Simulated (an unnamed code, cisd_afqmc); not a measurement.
System: Cl, charge 0, doublet.

Total energies in cc-pV(Q+d)Z, 7 correlated electrons, 5 frozen orbitals. Radicals and triplets start from unrestricted determinants; spin-orbit coupling is neglected. Cores are frozen in correlated methods. No relativity. The Monte Carlo rows (phaseless AFQMC, CISD trial, step 0.005/hartree) carry one-sigma bars that omit the constraint's bias. Outlying blocks are dropped, and bars are widened where a walk drifts. Over all cases where full CI ran beside it in this data, AFQMC minus full CI had a median of +0.1 mEh and passed +0.4 mEh in a tenth of the cases.

```csv
method,program,energy (Eh),minus AFQMC/CISD (mEh)
HF,unnamed code,-459.48916,205.8 ± 0.1
MP2,unnamed code,-459.66466,30.3 ± 0.1
CCSD,unnamed code,-459.68721,7.7 ± 0.1
CCSD(T),unnamed code,-459.69449,0.4 ± 0.1
AFQMC/CISD,cisd_afqmc,-459.6949 ± 0.0001,0.0
```

The unnamed code is a program for electronic structure.
